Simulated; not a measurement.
## Correcting a cheap level on S-containing molecules

The atomisation enthalpy at 298 K in kJ/mol of 6 S-containing molecules: x at HF/def2-SVP, y from tabulated heats of molecules and atoms (CRC Handbook of Chemistry and Physics). Shapes, held fixed at every level: PBE0-D4/def2-TZVP. Flexible molecules stand in one conformer, not always the lowest. Computed values hold a harmonic thermal term (PBE0-D4/def2-TZVP) and the atoms' spin-orbit lowering. Programs: an electronic-structure code.

| molecule | x (kJ/mol) | y (kJ/mol) |
| --- | --- | --- |
| C3H6S2 (1,3-dithiolane) | 2817 | 4003 |
| C3H8S2 (1,3-propanedithiol) | 3246 | 4478 |
| C4H8S (tetrahydrothiophene) | 3644 | ? |
| C4H10S (methyl propyl sulfide) | 4033 | 5407 |
| C4H10S (1-butanethiol) | 4053 | 5412 |
| C5H10S (thiane) | 4548 | 6105 |

Fit y = c + s·x to the known rows and predict y for C4H8S.


1. Means of the 5 rows: x = 3739.40, y = 5081.0.
2. Σ(Δx)² = 1932645, Σ(Δx·Δy) = 2319389, so the slope is 2319389/1932645 = 1.2001.
3. Intercept: 5081.0 − (1.2001) × 3739.40 = 593.3. The largest residual of the fit is 54.
4. C4H8S: 593.3 + 1.2001 × 3644 = 4966 kJ/mol.

The tabulated heats give 4923 kJ/mol, so the prediction is off by +43 kJ/mol, within the largest residual. Uncorrected, HF/def2-SVP misses C4H8S by -1279 kJ/mol, and the other rows by 1342 on average. The line removes about 95 % of this miss. Hartree–Fock lacks correlation, which doesn't scale simply with the atomisation energy. Left out in turn, the other rows are missed by 62 kJ/mol on average.

Timing: 12 timed runs behind this (inputs of 11 to 16 atoms) took 3.1 s to 4.7 min of wall time each (median 64 s), on 2 to 4 threads of various AMD EPYC, Arm Neoverse and Intel Xeon processors, plus one NVIDIA H100 GPU for 2 of the runs. Launch command of the longest: `dft run in.yaml --threads 4 --pin off --events-out ev --progress --plain --max-ram 10444MiB`. The hosts and some GPUs were shared, so the times are rough. The program was a development build.
